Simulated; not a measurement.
**CH₅ (doublet): trial inputs and their diagnosis at distance C1–H5 along a hydrogen transfer = 1.311 Å**

1 input is run for CH₅ (doublet) as typed; the log has to tell whether the result can be used and what must change.

Method: the settings change from run to run; program: unnamed code, Gaussian basis.

### 1 The system

The geometry derives from fragments relaxed apart (PBE0/def2-TZVP) and kept rigid, so it is no stationary point. A hydrogen atom is moved between rigid fragments.

6 atoms, charge 0, spin multiplicity 2.

Atoms are counted from 1 here; the program's logs count them from 0.

Bond lengths: C1–H2 1.090 Å, C1–H3 1.090 Å, C1–H4 1.090 Å, C1–H5 1.311 Å. Angles: H2–C1–H3 109.5°, H2–C1–H4 109.5°, H2–C1–H5 109.5°, H3–C1–H4 109.5°, H3–C1–H5 109.5°, H4–C1–H5 109.5°.

### 2 Input 1

File in.yaml:

```yaml
crystal:
  periodic: [false, false, false]
  atoms:
    - {symbol: C, position_ang: [-0.152126, 0.000000, 0.000000]}
    - {symbol: H, position_ang: [-0.515332, 1.027301, 0.000000]}
    - {symbol: H, position_ang: [-0.515332, -0.513650, 0.889668]}
    - {symbol: H, position_ang: [-0.515332, -0.513650, -0.889669]}
    - {symbol: H, position_ang: [1.158874, 0.000000, 0.000000]}
    - {symbol: H, position_ang: [2.199874, 0.000000, 0.000000]}
basis:
  gaussian: {orbitals: 6-31G}
magnetization: {spin_polarized: false, initial_magnetization: 1}
correlation: {method: sc_nevpt2, electrons: all, active_space: {window: {electrons: 3, orbitals: 3}, places: [1, 2]}}
```

Run with:

```bash
$ dft run in.yaml --threads 1 --pin off --events-out ev --progress --plain --max-ram 2393MiB
```

The program printed:

```text
Error: invalid value for `correlation.active_space`: name one of window, places and ras
```

It took 0.03 s on 1 thread of Arm Neoverse V2, shared host.

What is wrong: The run was refused. The active space is defined twice. Fix: keep one definition.

### 3 Summary

| input | level | ended | cause | time |
| --- | --- | --- | --- | --- |
| 1 | NEVPT2(3,3)/6-31G | refused | the active space is defined twice | 0.03 s |

1 refused.
